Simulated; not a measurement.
The input, for the program:

```yaml
crystal:
  periodic: [false, false, false]
  atoms:
    - {symbol: Cl, position_ang: [0.000000, -0.056433, 0.009323]}
    - {symbol: H, position_ang: [0.000000, 1.152479, -1.299897]}
    - {symbol: H, position_ang: [0.000000, 0.832468, 0.971979]}
basis:
  gaussian: {orbitals: def2-SVP}
total_charge: 1
magnetization: {spin_polarized: false}
correlation: {method: sc_nevpt2, electrons: outside_noble_gas}
accuracy: high
```

```sh
$ dft run in.yaml --threads 1 --pin off --events-out ev --progress --plain --max-ram 2393MiB
```

Task: One thing in this input was set wrong on purpose, beside settings that are merely unusual. What is the gravest fault, and what does the program do?

Result: Method needs an active space. How the run ends: refused.
```
Error: this correlation method needs an active space: name one as the reference
```

Cost: the CCSD(T)/def2-SVP run behind this (3 atoms in its input) lasted 0.03 s of wall time on one thread of Intel Xeon Platinum 8581C. The host was shared with other jobs. The program was a development build.
